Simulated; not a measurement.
System: trifluoromethane, CHF$_{3}$, net charge 0, singlet state. 
Geometry from a B3LYP-D3(BJ)/def2-TZVP optimisation:
```
C
F 1 1.3402
F 1 1.3402 2 108.50
F 1 1.3402 2 108.50 3 117.69
H 1 1.0903 2 110.43 4 121.16
```
Charge 0, spin multiplicity 1.

Basis-set convergence of Hartree-Fock and CCSD(T) correlation energies (hartree) with the program. Correlated levels leave the core frozen unless marked. Spin-orbit coupling is left out. Non-relativistic.

```json
[
 {"basis": "aug-cc-pVDZ", "functions": "101", "E(HF)": "-336.81421", "E(corr, CCSD(T))": "-0.77885", "rough core time": "under 20 s"},
 {"basis": "aug-cc-pVTZ", "functions": "207", "E(HF)": "___", "E(corr, CCSD(T))": "___", "rough core time": "50 s"}
]
```

Problem. Complete the blanks.

Solution. 
- aug-cc-pVTZ, E(HF): -336.91043
- aug-cc-pVTZ, E(corr, CCSD(T)): -0.97071
